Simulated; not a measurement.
Pulling on the C1–Si2 bond in CH6Si (SMILES C[SiH3]) (multiplicity 1 held, fragments rigid). Energies count from the point at 1.876 Å.
Geometry at that point (charge 0, multiplicity 1):
```xyz
8

C     -1.236    -0.116     0.019
Si     0.631     0.059    -0.010
H     -1.684     0.596     0.715
H     -1.528    -1.121     0.329
H     -1.660     0.068    -0.970
H      1.021     1.427    -0.432
H      1.233    -0.910    -0.957
H      1.200    -0.192     1.337
```

Restricted levels (R-, RO-) in cc, def2 and unpolarised 6-31G sets keep to the state of the molecule at rest. Unrestricted levels (U-) break spin symmetry where that is lower. Active spaces are followed from a long bond inwards. Levels need not reach the same state.

Cores are frozen in the correlated methods.

The values were computed with an electronic-structure code (Gaussian orbitals). Each number belongs to the level named beside it.

Energies in kJ/mol.

| R (Å) | R-HF/cc-pV(D+d)Z | U-MP2/cc-pV(D+d)Z | U-SCS-MP2/cc-pV(D+d)Z | R-CCSD(T)/cc-pV(D+d)Z | U-CCSD(T)/cc-pV(D+d)Z | FIC-MRCISD+Q on CASSCF(2,2)/cc-pV(D+d)Z |
|---|---|---|---|---|---|---|
| 1.501 | 248 | 243 | 247 | 247 | 247 | 248 |
| 1.689 | 46 | 45 | 47 | 48 | 48 | 48 |
| 1.876 | 0 | 0 | 0 | 0 | 0 | 0 |
| 2.064 | 24 | 24 | 22 | 21 | 21 | 21 |
| 2.251 | 79 | 76 | 73 | 70 | 70 | 70 |
| 2.533 | 179 | 170 | 165 | 158 | 158 | 157 |
| 2.814 | 278 | 301 | 299 | 238 | 242 | 236 |
| 3.283 | 422 | 379 | 376 | 332 | 346 | 327 |
| 3.752 | 535 | 399 | 396 | 375 | 385 | 370 |
| 4.315 | 636 | 406 | 402 | 382 | 394 | 388 |
| 5.066 | 727 | 408 | 404 | 369 | 396 | 394 |
| 6.004 | 788 | 408 | 405 | 356 | 397 | 395 |

Doubts at one or more of the structures used: a restricted determinant that unrestricted orbitals would lower (R-HF/cc-pV(D+d)Z, R-CCSD(T)/cc-pV(D+d)Z); a spin-contaminated determinant (U-MP2/cc-pV(D+d)Z, U-SCS-MP2/cc-pV(D+d)Z, U-CCSD(T)/cc-pV(D+d)Z); other coupled-cluster roots lie near (R-CCSD(T)/cc-pV(D+d)Z); T1 above 0.05 (U-CCSD(T)/cc-pV(D+d)Z); the program's own flag: other amplitudes (U-CCSD(T)/cc-pV(D+d)Z).

The program is a quantum-chemistry and plane-wave code.
